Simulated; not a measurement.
Results of HSE06-D3(BJ) (PAW) for antifluorite Na₂Se.

Run with plane-wave cutoff 460 eV, 6×6×6 k mesh, Fermi–Dirac smearing 0.01 eV, scalar-relativistic PAW data made under PBE.

Energies at three volumes about the minimum:

```json
[
 {"V (Å³/atom)": "23.669", "E − E_lowest (meV/atom)": "0.99"},
 {"V (Å³/atom)": "24.158", "E − E_lowest (meV/atom)": "0.00"},
 {"V (Å³/atom)": "24.761", "E − E_lowest (meV/atom)": "1.37"}
]
```

**Question.** Fit a parabola by hand: where is the minimum, what lattice constant follows, and what is the bulk modulus?

**Answer.** Slopes: (0.00 − 0.99)/(24.158 − 23.669) = -2.025 and (1.37 − 0.00)/(24.761 − 24.158) = 2.272 meV/Å³. Curvature E″ = 2 × (2.272 − (-2.025))/(24.761 − 23.669) = 7.870 meV/Å⁶. From the middle of the first interval, the slope vanishes at V0 = 23.9135 − (-2.025)/7.870 = 24.171 Å³/atom. B = V0 E″ = 24.171 × 7.870 meV/Å³ × 0.1602 GPa per meV/Å³ = 30.5 GPa. With 12 atoms in the cube, a = (12 × 24.171)^(1/3) = 6.620 Å. The full Birch–Murnaghan fit to all volumes gives V0 = 24.160 Å³/atom and B0 = 30.8 GPa.

Note: the volume lies 8 % below that of the published cell.
